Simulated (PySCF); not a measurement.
## Highest orbital energy against ionisation energy along the noble gases

Calculated with PySCF 2.14, no spin-orbit coupling. Each cell gives −ε(HOMO) / ΔSCF in eV; NIST values include spin-orbit coupling, (s) semi-empirical, (t) theoretical.

| species | UHF | LDA | PBE | PBE0 | r2SCAN | NIST (lowest levels) |
| --- | --- | --- | --- | --- | --- | --- |
| He (x2c-QZVPPall, spin-free X2C) | 24.978 / 23.450 | 15.508 / 24.303 | 15.748 / 24.468 | 18.212 / 24.450 | 16.529 / 24.622 | 24.587 |
| Ne (x2c-QZVPPall, spin-free X2C) | 23.122 / 19.641 | 13.507 / 22.160 | 13.299 / 21.628 | 15.961 / 21.422 | 13.946 / 21.458 | 21.565 |
| Ar (x2c-QZVPPall, spin-free X2C) | 16.062 / 14.530 | 10.375 / 15.970 | 10.255 / 15.681 | 11.953 / 15.692 | 10.702 / 15.742 | 15.760 |
| Kr (x2c-QZVPPall, spin-free X2C) | 14.234 / 13.034 | 9.381 / 14.323 | 9.231 / 14.018 | 10.728 / 14.061 | 9.643 / 14.136 | 14.000 |
| Xe (x2c-QZVPPall, spin-free X2C) | 12.422 / 11.450 | 8.387 / 12.625 | 8.233 / 12.330 | 9.522 / 12.391 | 8.586 / 12.416 | 12.130 |
| Rn (x2c-QZVPPall, spin-free X2C) | 11.639 / 10.753 | 7.921 / 11.925 | 7.742 / 11.610 | 8.947 / 11.666 | 8.073 / 11.660 | 10.748 |

Problem. How far is −ε(HOMO) from ΔSCF on average for each method, and why?

Solution. UHF 1.60 eV; LDA -6.04 eV; PBE -5.87 eV; PBE0 -4.06 eV; r2SCAN -5.43 eV. Hartree-Fock orbital energies lack relaxation and so exceed the ΔSCF value; semilocal functionals have convex E(N) from self-interaction, so their HOMO lies far too high; exact exchange moves hybrids part of the way back.
